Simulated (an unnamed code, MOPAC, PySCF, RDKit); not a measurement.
Complex: H2O (SMILES O) (first 3 atoms) with CH4O (SMILES CO); geometry from B3LYP-D3(BJ)/def2-TZVP.
(charge 0, multiplicity 1):
```xyz
9

O      0.145    -0.008    -0.153
H     -0.323    -0.706    -0.624
H     -0.146     0.819    -0.552
C      0.650    -0.251     3.439
O     -0.517    -0.062     2.660
H      1.152    -1.200     3.214
H      0.346    -0.266     4.486
H      1.375     0.562     3.306
H     -0.263    -0.048     1.725
```

Counterpoise-corrected where a basis set is named; no monomer relaxation.

Rows in 6-31G* carry no dispersion term and start afresh at each structure (6-31G* with six Cartesian d functions). The state reached by AM1 isn't checked.

The values were computed with the unnamed code (Gaussian basis) for Hartree–Fock, density functionals and correlated methods; MOPAC for AM1 (differences of heats of formation); PySCF for 6-31G* rows; RDKit for the force fields.

Question: One of these levels gives -4.65 kcal/mol for the interaction energy. Name it.
(A) HF/6-31G*
(B) HF/aug-cc-pVDZ
(C) MMFF94
(D) AM1

Answer: A, HF/6-31G*. The others give -5.36 (MMFF94), -2.34 (AM1), -3.38 (HF/aug-cc-pVDZ)

The unnamed code is a program for electronic structure.
